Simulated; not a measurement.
We consider rock-salt SrSe, described by LC-ωPBE (PAW).

Settings: plane-wave cutoff 460 eV, 8×8×8 k mesh, Fermi–Dirac smearing 0.01 eV, scalar-relativistic PAW data made under PBE.

Pressure at four volumes; x = ln(V/30.460 Å³). One pressure is withheld.

| V (Å³/atom) | x | P (GPa) |
|---|---|---|
| 28.937 | -0.0513 | ? |
| 29.882 | -0.0192 | 0.91 |
| 30.460 | 0.0000 | -0.02 |
| 31.983 | 0.0488 | -2.08 |

Problem. Pass a parabola P(x) through the three rows shown, estimate the bulk modulus and its pressure derivative near zero pressure, and predict the withheld pressure.

Solution. Slopes between the rows: (-0.02 − (0.91))/(0.0000 − (-0.0192)) = -48.44 and (-2.08 − (-0.02))/(0.0488 − (0.0000)) = -42.21 GPa. Their difference over the span 0.0680 is c = 6.23/0.0680 = 91.6 GPa, so P(x) = 0.91 + (-48.44)(x − (-0.0192)) + 91.6 (x − (-0.0192))(x − (0.0000)). At the middle row B = −dP/dx = −[-48.44 + 91.6 × 0.0192] = 46.7 GPa, and B′ = dB/dP = 2c/B = 3.9. At x = -0.0513 the parabola gives 2.62 GPa; the run gives 2.65 GPa. The Birch–Murnaghan fit to the energies at all volumes has B0 = 46.8 GPa and B′ = 4.3.

The program is a code for electronic structure.
